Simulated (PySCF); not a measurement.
All of these have the formula C4H6O2. Theory: PySCF, TDDFT wB97X-D/def2-SVPD, vertical, gas phase, core orbitals frozen in the response. Geometries: PBE0-D3(BJ)/def2-SVP; one conformer of each isolated species. Triplets are in the Tamm–Dancoff approximation.

A. `O=C(O)C1CC1`
B. `O=C1CCCO1`
C. `C/C=C/C(=O)O`

Lowest singlet levels (six at most, fewer where fewer were computed) with oscillator strengths:

1. 239 nm (f 0.000); 195 nm (f 0.533); 167 nm (f 0.057); 163 nm (f 0.000); 157 nm (f 0.010); 154 nm (f 0.081); T1 3.91 eV
2. 209 nm (f 0.001); 160 nm (f 0.116); 152 nm (f 0.269); 146 nm (f 0.006); 143 nm (f 0.000); 143 nm (f 0.097); T1 5.45 eV
3. 212 nm (f 0.000); 157 nm (f 0.017); 153 nm (f 0.153); 146 nm (f 0.013); 139 nm (f 0.011); 139 nm (f 0.006); T1 5.37 eV

Question: Match each spectrum to its molecule.

Answer: 1 = C, 2 = A, 3 = B.
- A: S1 at 5.93 eV, HOMO→LUMO (92%); S1 has the pattern of n→π* at C=O; HOMO -9.96 and LUMO 1.90 eV; point group Cs, 1 of its 6 listed states under f = 0.0005.
- B: S1 at 5.85 eV, HOMO→LUMO (68%), HOMO→LUMO+1 (27%); Löwdin shares by element: HOMO oxygen 72%, carbon 21% or more; LUMO carbon 38% or more, oxygen 29% (atoms not listed hold the other 32%); HOMO -9.89 and LUMO 1.95 eV.
- C: S1 at 5.19 eV, HOMO-1→LUMO (93%); Löwdin shares by element: HOMO carbon 73% or more, oxygen 10% or more (atoms not listed hold the other 17%); LUMO carbon 65% or more, oxygen 16% or more (atoms not listed hold the other 19%); HOMO -9.84 and LUMO 0.44 eV; point group Cs, 2 of its 6 listed states under f = 0.0005.
A and B have S1 within 0.09 eV of each other; their strongest listed levels stand at 8.16 eV (f 0.269) and 8.09 eV (f 0.153).

Run times: 3 timed runs behind this (TDDFT wB97X-D/def2-SVPD; inputs of 12 atoms) took 64 s to 1.9 min of wall time each, on one thread (processor not recorded).
